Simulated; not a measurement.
Geometry (Å), basis def2-TZVPD:
```xyz
3

O     -0.00243     0.00012     0.11559
H      0.00282     0.82505    -0.46332
H      0.01662    -0.82597    -0.46138
```

Output of a run of the program:

```
Functional definition: B97M-V
integrals: 0.01 GiB planned
286 factors; their error is unknown
mean field: 0.15 GiB planned
mean field evaluation 1: about -2060.0303 eV, gradient 4.9e1 eV
mean field evaluation 2: about -2055.3499 eV, gradient 5.8e1 eV
mean field evaluation 4: about -2067.4315 eV, gradient 4.0e-1 eV
mean field evaluation 8: about -2067.4295 eV, gradient 2.9e-3 eV
mean field -2067.42948372 eV, -75.9766321728 hartree, gradient 1.4e-5 eV, S^2 0.754069; 0 other end points of the search recorded, 0 dependent functions left out
the calculation of the forces begins
reference -2067.42951207 eV, -75.9766332144 hartree; 5, 4 occupied and 53, 54 virtual orbitals, 286 factors
Total energy: -2067.42951207 eV, -75.9766332144 hartree
Atom 0 at    -0.002431     0.000115     0.115588 Å, force     0.002846    -0.000135    -0.135352 eV/Å
Atom 1 at     0.002823     0.825049    -0.463320 Å, force     0.000376    -0.215142     0.067928 eV/Å
Atom 2 at     0.016622    -0.825971    -0.461384 Å, force    -0.003222     0.215277     0.067423 eV/Å
Dipole moment:     0.009175    -0.000435    -0.436325 e Å
```

Write an input that produces this run.

This is not unique; one that fits is 
Input:
```yaml
crystal:
  periodic: [false, false, false]
  atoms:
    - {symbol: O, position_ang: [-0.00243054, 0.00011527, 0.11558805]}
    - {symbol: H, position_ang: [0.00282272, 0.82504889, -0.46332048]}
    - {symbol: H, position_ang: [0.01662162, -0.82597103, -0.46138388]}
basis:
  gaussian:
    orbitals: def2-TZVPD
hamiltonian:
  xc: {name: B97M-V}
total_charge: 1
magnetization: {spin_polarized: true, initial_magnetization: 1}
output: {forces: true}
```
